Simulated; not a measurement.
Molecule: C$_{3}$H$_{9}$OSi (charge 0, doublet). It need not be the lowest isomer of its formula. 
Structure (B3LYP-D3(BJ)/def2-TZVP minimum search):
```
Si
O 1 1.6641
H 2 0.9601 1 117.41
C 1 1.8495 2 109.95 3 -52.16
H 4 1.0853 1 123.47 2 134.83
H 4 1.0858 5 113.98 1 -178.40
C 1 1.8672 2 104.32 3 -171.91
H 7 1.0915 1 110.89 2 61.54
H 7 1.0919 8 108.13 1 -122.14
H 7 1.0926 8 108.01 9 -116.86
C 1 1.8722 2 111.20 3 68.42
H 11 1.0920 1 110.83 2 58.51
H 11 1.0926 12 107.90 1 122.44
H 11 1.0931 12 107.92 13 116.00
```
Charge 0, spin multiplicity 2.


Property: enthalpy of formation at 298 K (from the atomisation energy, B3LYP-D3(BJ)/def2-TZVP harmonic zero-point and thermal terms from the program, and the atoms' enthalpies of formation in the G2/97 table, which holds older values for B and Si; no spin-orbit terms, and no core term in the frozen-core levels), in kcal/mol. Valence correlation only, unless marked. UHF or UKS for open shells. Spin-orbit coupling is left out. No relativistic terms. The coupled-cluster limit lacks core correlation, which all-electron functionals hold. CBS(X,Y): correlation extrapolated as X^-3; Hartree-Fock from the larger set.

```
level                                                             program  enthalpy of formation at 298 K (kcal/mol)  minus last row
---------------------------------------------------------  --------------  -----------------------------------------  --------------
HF/6-31G                                                          unnamed                                      323.8           392.3
HF/6-31G*                                                         unnamed                                      257.4           325.9
BLYP-D3(BJ)/def2-TZVPD                                    unnamed + dftd3                                      -58.1            10.4
r2SCAN-D3(BJ)/def2-TZVPD                                  unnamed + dftd3                                      -72.0            -3.5
B3LYP-D4/def2-TZVPD                                       unnamed + dftd4                                      -65.6             2.9
B3LYP/def2-TZVPD                                                  unnamed                                      -55.0            13.5
PBE0-D3(BJ)/def2-TZVP                                     unnamed + dftd3                                      -66.7             1.8
r2SCAN0-D4/def2-TZVPD                                     unnamed + dftd4                                      -58.7             9.8
LC-wPBE-D4/def2-TZVPD                                     unnamed + dftd4                                      -70.3            -1.8
MP2/cc-pV(D+d)Z                                                   unnamed                                       21.7            90.2
MP2/cc-pV(T+d)Z                                                   unnamed                                      -49.4            19.1
CCSD(T)/cc-pV(D+d)Z                                               unnamed                                       33.6           102.1
CCSD(T)/cc-pV(Q+d)Z                                               unnamed                                      -56.4            12.1
CCSD(T) with core electrons (1s frozen past Ne)/cc-pwCVTZ         unnamed                                      -42.9            25.6
CCSD(T)/CBS(cc-pV(T+d)Z,cc-pV(Q+d)Z)                              unnamed                                      -68.5             0.0
```
